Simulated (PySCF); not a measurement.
**Calibrating a computed gas-phase basicity (−ΔG)**

These are calculated values, ωB97X-D3(BJ)/def2-TZVP in PySCF (grid level 2) at geometries from PBE0-D3(BJ)/def2-SVP. ωB97X-D3(BJ) is ωB97X-V with D3(BJ) in place of VV10. Zero-point and thermal terms (298.15 K, 1 bar) come from unscaled PBE0-D3(BJ)/def2-SVP harmonic frequencies, with soft modes damped to free rotors in the entropy.

| molecule | computed / kJ/mol | measured / kJ/mol |
| --- | --- | --- |
| methanol, `CO` (CH4O) | 731 | 725 |
| `CSCC#N` (C3H5NS) | 769 | ? |
| isobutyraldehyde, `CC(C)C=O` (C4H8O) | 773 | 766 |
| 2,5-dihydrofuran, `C1=CCOC1` (C4H6O) | 786 | 796 |
| oxetane, `C1COC1` (C3H6O) | 795 | 774 |
| methyl acrylate, `C=CC(=O)OC` (C4H6O2) | 805 | 795 |
| N,N-dimethylthioformamide, `CN(C)C=S` (C3H7NS) | 890 | 876 |
| `Cc1nccs1` (C4H5NS) | 908 | 899 |

Problem. Fit a straight line to the complete rows and predict the measured value of `CSCC#N` (C3H5NS).

Solution. measured = 25.1 + 0.9591·computed (7 points, rms 8 kJ/mol, correlation 0.989). At 769 this gives 763 kJ/mol; the measured value is 754 kJ/mol, so the fit is off by 9.

Measured values: NIST Chemistry WebBook, evaluated or the median of agreeing entries.

(`CSCC#N` (C3H5NS)) Hardware: 1 thread of Arm Neoverse V1, shared with other jobs. Command: `OMP_NUM_THREADS=1 python redox_run.py task.json out`. Structures, frequencies and single points: 12 min.
